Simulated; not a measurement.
Pulling on the S1–O2 bond in SO (multiplicity 3 held). Energies count from the point at 1.490 Å.


Unrestricted levels (U-) break spin symmetry where that is lower. Active spaces are followed from rest. Curves can end on different states.

Correlated levels freeze the cores.

The values were computed with an electronic-structure code (Gaussian basis) for Hartree–Fock, density functionals and correlated methods. Each number belongs to the level named beside it.

Energies in eV.

| R (Å) | U-CCSD(T)/cc-pV(D+d)Z | CASSCF(12,8)/cc-pV(D+d)Z | FIC-MRCISD on CASSCF(12,8)/cc-pV(D+d)Z | FIC-MRCISD+Q on CASSCF(12,8)/cc-pV(D+d)Z |
|---|---|---|---|---|
| 1.192 | 5.03 | 5.04 | 5.00 | 5.04 |
| 1.341 | 1.01 | 1.07 | 1.01 | 1.02 |
| 1.490 | 0.00 | 0.00 | 0.00 | 0.00 |
| 1.639 | 0.29 | 0.14 | 0.23 | 0.23 |
| 1.788 | 1.07 | 0.76 | 0.93 | 0.94 |
| 2.011 | 2.40 | 1.86 | 2.15 | 2.17 |
| 2.235 | 3.62 | 2.77 | 3.16 | 3.19 |
| 2.607 | 4.53 | 3.44 | 4.02 | 4.08 |
| 2.980 | 4.67 | 3.50 | 4.16 | 4.23 |
| 3.427 | 4.69 | 3.50 | 4.18 | 4.26 |
| 4.023 | 4.70 | 3.50 | 4.19 | 4.27 |
| 4.768 | 4.71 | 3.51 | 4.20 | 4.27 |
| 5.960 | 4.72 | 3.51 | 4.20 | 4.28 |

Doubts at one or more of the structures used: T1 above 0.05 (U-CCSD(T)/cc-pV(D+d)Z); a spin-contaminated determinant (U-CCSD(T)/cc-pV(D+d)Z); the program's own flag: large difference (U-CCSD(T)/cc-pV(D+d)Z).

The program is a first-principles code.
